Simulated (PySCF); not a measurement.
Consider 2-methyl-1-pentene, `C=C(C)CCC` (C6H12). Atom numbers as in the mapped SMILES `[CH2:1]=[C:2]([CH3:3])[CH2:4][CH2:5][CH3:6]`.

Energies: M06-2X/def2-TZVP (PySCF, density fitting, integration grid level 3) on GFN2-xTB structures. Thermal corrections: GFN2-xTB frequencies, unscaled, ideal gas at 298.15 K and 1 bar, quasi-RRHO entropy.

(1) Rank these bonds by dissociation enthalpy, weakest first.
A. C5–H
B. C4–C5
C. C4–H

Not ranked, since the method can't order them against a listed neighbour: C3–H (369 kJ/mol), C5–C6 (374 kJ/mol), C2–C4 (404 kJ/mol), C2–C3 (411 kJ/mol), C6–H (420 kJ/mol).

(2) For C2–C4, what are ΔE (electronic) and ΔG(298 K) of the homolysis?

Answers

(1) B (316 kJ/mol), C (360 kJ/mol), A (409 kJ/mol).

(2) ΔE = 429 and ΔG = 342 kJ/mol, beside ΔH = 404 kJ/mol. The radicals are `C=[C]C` and `[CH2]CC`.

Caveats: the order of C4–H and C3–H, of C3–H and C5–C6, of C2–C4 and C5–H, of C5–H and C2–C3 and of more pairs is undecided: the gaps lie inside the method's error (some 20 kJ/mol, one structure a species); in free energy C5–C6 and C2–C4 (by 19.0 kJ/mol) differ by less than the method's error (some 20 kJ/mol), so that order is undecided; radicals beside a multiple bond are drawn in one resonance form, and their spin spreads.

Cost: the PySCF run behind this (18 atoms in its input) took 4.6 min of wall time on one thread of AMD EPYC 9R45, with a peak memory of 0.84 GiB. The host was shared, so the time is rough.
